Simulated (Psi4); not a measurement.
# CH5BS (BH2(SMe)): CCSD/aug-cc-pVDZ, part 2 of 2

Psi4 1.11. The steps go on from the part before.

## 3. The distorted shape, same level

Input file run.py:

```python
import numpy as np
from ase.calculators.psi4 import Psi4
from ase import Atoms

mol = Atoms(['B', 'H', 'H', 'S', 'C', 'H', 'H', 'H'], positions=[
    [0.387162, 1.326990, -1.514410],
    [1.275192, 1.372140, -0.756590],
    [0.343532, 1.986500, -2.475570],
    [-0.941398, 0.229480, -1.255850],
    [-0.431520, -0.855950, 0.800170],
    [0.641880, -0.891960, 0.946010],
    [-0.840650, -1.858890, 0.749880],
    [-0.904820, -0.306430, 1.608590],
])
calc = Psi4(atoms=mol, method='ccsd', basis='aug-cc-pVDZ', memory='1600MB', num_threads=1, charge=0, multiplicity=1, label='ch5bs')
calc.psi4.set_options({'puream': True, 'e_convergence': 1e-09, 'd_convergence': 1e-08, 'scf_type': 'pk', 'num_frozen_docc': 7})
mol.calc = calc

print(f'energy: {mol.get_potential_energy():.6f} eV')
```

Command:

```sh
python run.py
```

ch5bs.dat:

```text
=> Loading Basis Set <=

    Name: AUG-CC-PVDZ
    Role: ORBITAL
    Keyword: BASIS

         ---------------------------------------------------------
                                   SCF
                              RHF Reference
                        1 Threads,   1525 MiB Core
         ---------------------------------------------------------

  ==> Geometry <==

    Molecular point group: c1
    Full point group: C1

    Geometry (in Angstrom), charge = 0, multiplicity = 1:

       Center              X                  Y                   Z               Mass
    ------------   -----------------  -----------------  -----------------  -----------------
         B            0.895240629402     1.127416407209    -0.728848392277    11.009305360000
         H            1.783270629402     1.172566407209     0.028971607723     1.007825032230
         H            0.851610629402     1.786926407209    -1.690008392277     1.007825032230
         S           -0.433319370598     0.029906407209    -0.470288392277    31.972071174400
         C            0.076558629402    -1.055523592791     1.585731607723    12.000000000000
         H            1.149958629402    -1.091533592791     1.731571607723     1.007825032230
         H           -0.332571370598    -2.058463592791     1.535441607723     1.007825032230
         H           -0.396741370598    -0.506003592791     2.394151607723     1.007825032230

  Running in c1 symmetry.

  Rotational constants: A =      0.62892  B =      0.18710  C =      0.14824 [cm^-1]
  Rotational constants: A =  18854.63823  B =   5609.24617  C =   4444.22458 [MHz]
  Nuclear repulsion =   85.011921043243191

  Charge       = 0
  Multiplicity = 1
  Electrons    = 32
  Nalpha       = 16
  Nbeta        = 16

  ==> Algorithm <==

  SCF Algorithm Type is PK.
  DIIS enabled.
  MOM disabled.
  Fractional occupation disabled.
  Guess Type is SAD.
  Energy threshold   = 1.00e-09
  Density threshold  = 1.00e-08
  Integral threshold = 1.00e-12

  ==> Primary Basis <==

  Basis Set: AUG-CC-PVDZ
    Blend: AUG-CC-PVDZ
    Number of shells: 54
    Number of basis functions: 118
    Number of Cartesian functions: 124
    Spherical Harmonics?: true
    Max angular momentum: 2

  ==> Integral Setup <==

  Using in-core PK algorithm.
   Calculation information:
      Number of atoms:                   8
      Number of AO shells:              54
      Number of primitives:            138
      Number of atomic orbitals:       124
      Number of basis functions:       118

      Integral cutoff                 1.00e-12
      Number of threads:                 1

  Performing in-core PK
  Using 49301462 doubles for integral storage.
  We computed 1095365 shell quartets total.
  Whereas there are 1103355 unique shell quartets.

  ==> DiskJK: Disk-Based J/K Matrices <==

    J tasked:                  Yes
    K tasked:                  Yes
    wK tasked:                  No
    Memory [MiB]:             1144
    Schwarz Cutoff:          1E-12

  Minimum eigenvalue in the overlap matrix is 1.2085731552E-04.
  Reciprocal condition number of the overlap matrix is 1.2390456763E-05.
    Using symmetric orthogonalization.

  ==> Pre-Iterations <==

  SCF Guess: Superposition of Atomic Densities via on-the-fly atomic UHF (no occupation information).

   -------------------------
    Irrep   Nso     Nmo
   -------------------------
     A        118     118
   -------------------------
    Total     118     118
   -------------------------

  ==> Iterations <==

                        Total Energy        Delta E     RMS |[F,P]|

   @RHF iter SAD:  -461.78252212102848   -4.61783e+02   0.00000e+00
   @RHF iter   1:  -462.88886543775834   -1.10634e+00   2.29085e-03 DIIS/ADIIS
   @RHF iter   2:  -462.94299654891466   -5.41311e-02   1.00798e-03 DIIS/ADIIS
   @RHF iter   3:  -462.95199066015249   -8.99411e-03   2.90755e-04 DIIS/ADIIS
   @RHF iter   4:  -462.95353931349598   -1.54865e-03   1.01577e-04 DIIS/ADIIS
   @RHF iter   5:  -462.95370314541259   -1.63832e-04   2.64709e-05 DIIS
   @RHF iter   6:  -462.95372402248188   -2.08771e-05   9.31328e-06 DIIS
   @RHF iter   7:  -462.95372685274003   -2.83026e-06   3.23821e-06 DIIS
   @RHF iter   8:  -462.95372713529497   -2.82555e-07   5.70469e-07 DIIS
   @RHF iter   9:  -462.95372714338760   -8.09263e-09   1.56133e-07 DIIS
   @RHF iter  10:  -462.95372714404721   -6.59611e-10   4.85063e-08 DIIS
   @RHF iter  11:  -462.95372714411980   -7.25890e-11   1.62026e-08 DIIS
   @RHF iter  12:  -462.95372714412821   -8.41283e-12   5.16573e-09 DIIS
  Energy and wave function converged.

  ==> Post-Iterations <==

    Orbital Energies [Eh]
    ---------------------

    Doubly Occupied:

       1A    -91.963345     2A    -11.312147     3A     -8.962798
       4A     -7.613745     5A     -6.644026     6A     -6.642847
       7A     -6.641937     8A     -0.978609     9A     -0.921726
      10A     -0.659367    11A     -0.598043    12A     -0.596216
      13A     -0.524991    14A     -0.465662    15A     -0.384373
      16A     -0.381114

    Virtual:

      17A      0.028529    18A      0.047835    19A      0.049586
      20A      0.052726    21A      0.059570    22A      0.065456
      23A      0.071448    24A      0.094335    25A      0.112383
      26A      0.119502    27A      0.126349    28A      0.138857
      29A      0.150743    30A      0.162411    31A      0.169800
      32A      0.174693    33A      0.176704    34A      0.193339
      35A      0.242171    36A      0.250772    37A      0.258439
      38A      0.287474    39A      0.302187    40A      0.311255
      41A      0.323642    42A      0.347668    43A      0.359524
      44A      0.376187    45A      0.381129    46A      0.405995
      47A      0.416709    48A      0.434186    49A      0.439830
      50A      0.461592    51A      0.463869    52A      0.496870
      53A      0.499771    54A      0.509231    55A      0.526363
      56A      0.529500    57A      0.544397    58A      0.547330
      59A      0.556512    60A      0.576261    61A      0.598378
      62A      0.601475    63A      0.604676    64A      0.612434
      65A      0.646936    66A      0.660442    67A      0.670520
      68A      0.685425    69A      0.701851    70A      0.726738
      71A      0.768551    72A      0.776550    73A      0.888059
      74A      0.922572    75A      0.990411    76A      0.998254
      77A      1.023039    78A      1.032437    79A      1.062531
      80A      1.095756    81A      1.121924    82A      1.126403
      83A      1.145380    84A      1.163026    85A      1.213350
      86A      1.261646    87A      1.274879    88A      1.329996
      89A      1.353758    90A      1.365488    91A      1.386227
      92A      1.394969    93A      1.427355    94A      1.471746
      95A      1.689571    96A      1.701850    97A      1.734233
      98A      1.746663    99A      1.808335   100A      1.867382
     101A      1.917658   102A      2.011489   103A      2.034939
     104A      2.054170   105A      2.072892   106A      2.177392
     107A      2.207980   108A      2.213836   109A      2.227398
     110A      2.334219   111A      2.440961   112A      2.488063
     113A      2.510109   114A      2.728882   115A      2.745066
     116A      2.815336   117A      2.910504   118A      2.928976

    Final Occupation by Irrep:
              A
    DOCC [    16 ]
    NA   [    16 ]
    NB   [    16 ]

  @RHF Final Energy:  -462.95372714412821

   => Energetics <=

    Nuclear Repulsion Energy =             85.0119210432431913
    One-Electron Energy =                -805.3494036067979778
    Two-Electron Energy =                 257.3837554194265635
    Total Energy =                       -462.9537271441282087

Computation Completed

Properties will be evaluated at   0.000000,   0.000000,   0.000000 [a0]

Properties computed using the SCF density matrix

 Multipole Moments:

 ------------------------------------------------------------------------------------
     Multipole            Electronic (a.u.)      Nuclear  (a.u.)        Total (a.u.)
 ------------------------------------------------------------------------------------

 L = 1.  Multiply by 2.5417464519 to convert [e a0] to [Debye]
 Dipole X            :         -1.7407355            1.9992776            0.2585421
 Dipole Y            :          1.3120278           -1.7273325           -0.4153047
 Dipole Z            :         -3.5729145            4.4326577            0.8597432
 Magnitude           :                                                    0.9891817

 ------------------------------------------------------------------------------------

	total time  =          9 seconds =       0.15 minutes
 MINTS: Wrapper to libmints.

   Calculation information:
      Number of threads:                 1
      Number of atoms:                   8
      Number of AO shells:              54
      Number of SO shells:              54
      Number of primitives:            138
      Number of atomic orbitals:       124
      Number of basis functions:       118

      Number of irreps:                  1
      Integral cutoff                 1.00e-12
      Number of functions per irrep: [ 118 ]

 OEINTS: Overlap, kinetic, potential, dipole, and quadrupole integrals
         stored in file 35.

      Computing two-electron integrals...done
      Computed 24227045 non-zero two-electron integrals.
        Stored in file 33.

	Wfn Parameters:
	--------------------
	Wavefunction         = CCSD
	Number of irreps     = 1
	Number of MOs        = 118
	Number of active MOs = 111
	AO-Basis             = NONE
	Semicanonical        = false
	Reference            = RHF
	Print Level          = 1

	IRREP	# MOs	# FZDC	# DOCC	# SOCC	# VIRT	# FZVR
	-----	-----	------	------	------	------	------
	 A	   118	    7	    9	    0	    102	    0
	Transforming integrals...
	IWL integrals will be deleted.
	(OO|OO)...
	Presorting SO-basis two-electron integrals.
	Sorting File: SO Ints (nn|nn) nbuckets = 1
	Constructing frozen core operators
	Starting first half-transformation.
	Sorting half-transformed integrals.
	First half integral transformation complete.
	Starting second half-transformation.
	Two-electron integral transformation complete.
	(OO|OV)...
	Starting second half-transformation.
	Two-electron integral transformation complete.
	(OO|VV)...
	Starting second half-transformation.
	Two-electron integral transformation complete.
	(OV|OO)...
	Starting first half-transformation.
	Sorting half-transformed integrals.
	First half integral transformation complete.
	Starting second half-transformation.
	Two-electron integral transformation complete.
	(OV|OV)...
	Starting second half-transformation.
	Two-electron integral transformation complete.
	(OV|VV)...
	Starting second half-transformation.
	Two-electron integral transformation complete.
	(VV|OO)...
	Starting first half-transformation.
	Sorting half-transformed integrals.
	First half integral transformation complete.
	Starting second half-transformation.
	Two-electron integral transformation complete.
	(VV|OV)...
	Starting second half-transformation.
	Two-electron integral transformation complete.
	(VV|VV)...
	Starting second half-transformation.
	Two-electron integral transformation complete.
	Frozen core energy     =   -495.44002044217638

	Size of irrep 0 of <ab|cd> integrals:    108.243 (MW) /    865.946 (MB)
	Total:                                   108.243 (MW) /    865.946 (MB)

	Size of irrep 0 of <ia|bc> integrals:      9.551 (MW) /     76.407 (MB)
	Total:                                     9.551 (MW) /     76.407 (MB)

	Size of irrep 0 of tijab amplitudes:       0.843 (MW) /      6.742 (MB)
	Total:                                     0.843 (MW) /      6.742 (MB)

	Nuclear Rep. energy          =     85.01192104324319
	SCF energy                   =   -462.95372714412821
	One-electron energy          =    -94.03105177206318
	Two-electron energy          =     41.50542402686613
	Reference energy             =   -462.95372714413026

	total time  =         18 seconds =       0.30 minutes
            **************************
            *                        *
            *        CCENERGY        *
            *                        *
            **************************

    Nuclear Rep. energy (wfn)     =   85.011921043243191
    SCF energy          (wfn)     = -462.953727144128209
    Reference energy    (file100) = -462.953727144130255

    Input parameters:
    -----------------
    Wave function   =     CCSD
    Reference wfn   =     RHF
    Brueckner       =     No
    Memory (Mbytes) =     1600.0
    Maxiter         =     50
    R_Convergence   =     1.0e-07
    E_Convergence   =     1.0e-09
    Restart         =     Yes
    DIIS            =     Yes
    AO Basis        =     NONE
    ABCD            =     NEW
    Cache Level     =     2
    Cache Type      =     LOW
    Print Level     =     1
    Num. of threads =     1
    # Amps to Print =     10
    Print MP2 Amps? =     No
    Analyze T2 Amps =     No
    Print Pair Ener =     No
    Local CC        =     No
    SCS-MP2         =     False
    SCSN-MP2        =     False
    SCS-CCSD        =     False

MP2 correlation energy -0.3905608308849587
                Solving CC Amplitude Equations
                ------------------------------
  Iter             Energy              RMS        T1Diag      D1Diag    New D1Diag    D2Diag
  ----     ---------------------    ---------   ----------  ----------  ----------   --------
     0        -0.390560830884959    0.000e+00    0.000000    0.000000    0.000000    0.177716
     1        -0.421027240558756    7.877e-02    0.011568    0.033775    0.033775    0.192600
     2        -0.435555899189712    3.092e-02    0.013458    0.037144    0.037144    0.211586
     3        -0.438971988103267    1.498e-02    0.016612    0.046881    0.046881    0.219933
     4        -0.438930673696667    5.325e-03    0.017807    0.049865    0.049865    0.223869
     5        -0.438997372736099    2.193e-03    0.018342    0.051531    0.051531    0.225019
     6        -0.439007756751608    8.268e-04    0.018540    0.052044    0.052044    0.225064
     7        -0.438996610239366    3.229e-04    0.018579    0.052144    0.052144    0.224934
     8        -0.438999832975007    1.341e-04    0.018602    0.052215    0.052215    0.224904
     9        -0.438999711474376    4.464e-05    0.018604    0.052222    0.052222    0.224902
    10        -0.438998485525297    2.061e-05    0.018603    0.052225    0.052225    0.224902
    11        -0.438999158089190    9.052e-06    0.018603    0.052226    0.052226    0.224907
    12        -0.438999217257587    3.347e-06    0.018603    0.052228    0.052228    0.224908
    13        -0.438999376172213    1.508e-06    0.018602    0.052228    0.052228    0.224909
    14        -0.438999399343249    5.687e-07    0.018602    0.052228    0.052228    0.224909
    15        -0.438999382649197    2.508e-07    0.018602    0.052228    0.052228    0.224909
    16        -0.438999377982471    1.296e-07    0.018602    0.052228    0.052228    0.224909
    17        -0.438999378227609    6.431e-08    0.018602    0.052228    0.052228    0.224909
    18        -0.438999378862312    3.046e-08    0.018602    0.052228    0.052228    0.224909

    Iterations converged.

    Largest TIA Amplitudes:
              7   9         0.0287047074
              8   4        -0.0227797596
              8   7         0.0203963784
              7   5         0.0186020106
              7  10        -0.0185853071
              8   0         0.0177478602
              7   2        -0.0143645255
              8   1        -0.0134329024
              7  12         0.0121959267
              8  42         0.0101770423

    Largest TIjAb Amplitudes:
      8   8   4   4        -0.0398055801
      8   8   4   7         0.0372079041
      8   8   7   4         0.0372079041
      8   8   7   7        -0.0362881066
      8   8   0   4         0.0302214625
      8   8   4   0         0.0302214625
      8   8   0   7        -0.0292121547
      8   8   7   0        -0.0292121547
      8   8   0   0        -0.0246224897
      8   8   1   4        -0.0227209500

    SCF energy       (wfn)                    = -462.953727144128209
    Reference energy (file100)                = -462.953727144130255

    Opposite-spin MP2 correlation energy      =   -0.306362131921166
    Same-spin MP2 correlation energy          =   -0.084198698963793
    Singles MP2 correlation energy            =   -0.000000000000000
    MP2 correlation energy                    =   -0.390560830884959
      * MP2 total energy                      = -463.344287975015220

    Opposite-spin CCSD correlation energy     =   -0.359657613394379
    Same-spin CCSD correlation energy         =   -0.079341765467934
    Singles CCSD correlation energy           =    0.000000000000000
    CCSD correlation energy                   =   -0.438999378862312
      * CCSD total energy                     = -463.392726522992575
```

The script printed:

```text
energy: -12609.558362 eV
```

It took 71 s on 1 thread of Intel Xeon Platinum 8259CL at 2.50GHz (Skylake/Cascade Lake), shared host; peak memory 1.5 GiB.

## 4. Summary of results

The summary covers parts 1 to 2.

At CCSD/aug-cc-pVDZ, 7 core orbitals frozen:

| quantity | value |
| --- | --- |
| first shape: total energy | -463.44117 Eh |
| first shape: HOMO energy (Hartree–Fock orbitals) | -10.36 eV |
| first shape: LUMO energy (Hartree–Fock orbitals) | 0.98 eV |
| first shape: HOMO–LUMO gap (Hartree–Fock orbitals) | 11.34 eV |
| first shape: correlation energy (7 core orbitals frozen) | -429.9 mEh |
| first shape: T1 diagnostic | 0.015 |
| distorted shape: total energy | -463.39273 Eh |
| distorted shape: HOMO energy (Hartree–Fock orbitals) | -10.37 eV |
| distorted shape: LUMO energy (Hartree–Fock orbitals) | 0.78 eV |
| distorted shape: HOMO–LUMO gap (Hartree–Fock orbitals) | 11.15 eV |
| distorted shape: correlation energy (7 core orbitals frozen) | -439.0 mEh |
| distorted shape: T1 diagnostic | 0.019 |
| energy change with the S4–C5 bond stretched from 1.831 to 2.380 Å | 1.318 eV |

In words: With the S4–C5 bond stretched from 1.831 to 2.380 Å the energy rises by 1.32 eV (30 kcal/mol). The first shape isn't relaxed at this level, so the change isn't measured from a minimum.
